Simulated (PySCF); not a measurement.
# Gas-phase XPS of 5-methyl-isothiazole, computed

5-methyl-isothiazole, C4H5NS.
Z-matrix (Å and degrees, PBE0-D3(BJ)/def2-SVP geometry), rows numbered from 1:
```
C 
C   1  1.4910
C   2  1.3751  1  128.99
C   3  1.4223  2  110.80  1   179.26
N   4  1.3115  3  116.87  2    -0.04
S   5  1.6584  4  108.92  3     0.07
H   1  1.1004  2  111.71  3   131.86
H   1  1.1017  2  111.30  3  -108.06
H   1  1.0985  2  110.25  3    11.64
H   3  1.0905  2  124.16  1    -0.94
H   4  1.0946  3  124.67  2   179.93
```

Theory: delta-SCF UKS SCAN, pcX-2 on the ionised atom, pcseg-1 elsewhere, spin-free X2C in PySCF 2.14.0. Each binding energy is the total energy of the core-ionised species, with the hole localised on one atom, minus that of the ground state; both are solved self-consistently, so orbital relaxation is included.

List the computed XPS lines with their assignment.

```tsv
atom(s)	environment	level	binding energy (eV)	above the level's lowest (eV)	count
C3	aromatic CH carbon	C 1s	290.49	0.00	1
C2	substituted aromatic carbon	C 1s	291.25	+0.76	1
C4	aromatic CH next to a ring nitrogen	C 1s	291.31	+0.82	1
C1	benzylic-type carbon	C 1s	291.45	+0.96	1
N5	pyridine-type nitrogen	N 1s	404.72	0.00	1
S6	ring sulfur	S 1s	2478.28	0.00	1
```

The listed C 1s values span 0.96 eV, from C3 (bonded to 2 C (aromatic in the SMILES) and H) to C1 (bonded to C and 3 H). The widest gap between neighbouring values is 0.76 eV, between 290.49 and 291.25 eV. Summing the Pauling electronegativity differences to the bonded atoms, each weighted by its formal bond order, gives -0.35 for the lowest site and -1.05 for the highest; the largest sum, +0.39, belongs to C4, 0.14 eV below the top. The smallest sum, -1.05, belongs to C1, 0.96 eV above the lowest.

Which effective nuclear charge Zeff reproduces each element's mean 1s value in the hydrogen-like formula E = 13.606 eV × Zeff²?

C (Z = 6): mean 291.1 eV, Zeff = 4.63, Z − Zeff = 1.37; N (Z = 7): mean 404.7 eV, Zeff = 5.45, Z − Zeff = 1.55; S (Z = 16): mean 2478.3 eV, Zeff = 13.50, Z − Zeff = 2.50. Means run over the listed sites, weighted by atom count.

Not every level is listed. Geometry: PBE0-D3(BJ)/def2-SVP; no solvent, vibrations or thermal averaging.

Timing: the PySCF run behind this (11 atoms in its input) needed 51 s on one thread (processor not recorded).
